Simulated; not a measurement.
# Antifluorite Na₂Se

All values below come from PBEsol (PAW).

Numerical settings: plane-wave cutoff 520 eV, 8×8×8 k mesh, Fermi–Dirac smearing 0.01 eV, scalar-relativistic PAW data made under PBE.

Cell: measured lattice: a = b = c = 6.823 Å, α = β = γ = 90.00°.

```
Property             Value
--------  ----------------
band gap  1.94 eV (direct)
```

Note: cell and atoms aren't relaxed at this level (pressure -0.5 GPa).

Spin–orbit coupling is not included.

It cost very roughly 10 core-seconds of CPU time.
